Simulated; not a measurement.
Input:

Input:
```yaml
crystal:
  periodic: [false, false, false]
  atoms:
    - {symbol: O, position_ang: [1.08859699, 0.24944285, -0.42728356]}
    - {symbol: C, position_ang: [0.04658452, 0.36233721, 0.22026559]}
    - {symbol: H, position_ang: [-0.09897970, 1.22977934, 0.88845632]}
    - {symbol: C, position_ang: [-1.01080777, -0.58309006, 0.15832965]}
    - {symbol: H, position_ang: [-1.91279587, -0.45200395, 0.74149328]}
    - {symbol: H, position_ang: [-0.91166091, -1.44880109, -0.48325255]}
basis:
  gaussian:
    orbitals: cc-pVTZ
hamiltonian:
  xc: pbe
magnetization: {spin_polarized: true, initial_magnetization: 1}
correlation: {method: rpa, electrons: outside_noble_gas}
```

Task: Which total energy does the run end on?

Result: -153.18156 Eh (RPA@PBE/cc-pVTZ). The basis has 132 functions.
